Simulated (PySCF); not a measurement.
Which level of theory gave which numbers?

C4H5NO.
Cartesian coordinates in Å at the PBE0-D3(BJ)/def2-SVP level; atoms count from 1:
```
atom  x, y, z in Å
N1     1.782    0.021    0.258
C2     0.405    0.007    0.088
C3    -0.394    1.109   -0.369
C4    -1.688    0.682   -0.316
O5    -1.756   -0.578    0.131
C6    -0.486   -0.996    0.375
H7     2.203   -0.899    0.314
H8     2.269    0.593   -0.421
H9    -0.041    2.089   -0.683
H10   -2.632    1.162   -0.562
H11   -0.370   -2.006    0.756
```

The closed-shell ground state was solved 5 times with PySCF (density fitting, gas phase), always in the pcJ-1 basis (212 functions), with these functionals: B3LYP, BHandHLYP, CAM-B3LYP, LDA and PBE0.

```tsv
row	total energy (Eh)	HOMO (eV)	LUMO (eV)	dipole (D)
P	-285.2483	-7.04	1.75	1.90
Q	-285.3858	-5.54	0.39	1.92
R	-283.0032	-4.80	-0.54	2.00
S	-285.0566	-5.76	0.61	1.91
T	-285.2066	-6.72	1.65	1.92
```

Task: Which functional belongs to which row?

Result: P = CAM-B3LYP, Q = B3LYP, R = LDA, S = PBE0, T = BHandHLYP. By rising HOMO–LUMO gap: LDA (LDA) 4.26 eV; B3LYP (global hybrid, 20 % exact exchange) 5.93 eV; PBE0 (global hybrid, 25 % exact exchange) 6.37 eV; BHandHLYP (global hybrid, 50 % exact exchange) 8.37 eV; CAM-B3LYP (range-separated hybrid) 8.79 eV. Total energies of different functionals aren't bounds to one another; each is stationary for its own functional.

Wall-clock times with 11 atoms in the input: LDA/pcJ-1 indirect spin-spin coupling, 17 s; PBE0/pcJ-1 indirect spin-spin coupling, 25 s; B3LYP/pcJ-1 indirect spin-spin coupling, 27 s; BHandHLYP/pcJ-1 indirect spin-spin coupling, 29 s; CAM-B3LYP/pcJ-1 indirect spin-spin coupling, 37 s. They ran on one thread (processor not recorded). The times give a sense of scale, and aren't a controlled comparison.
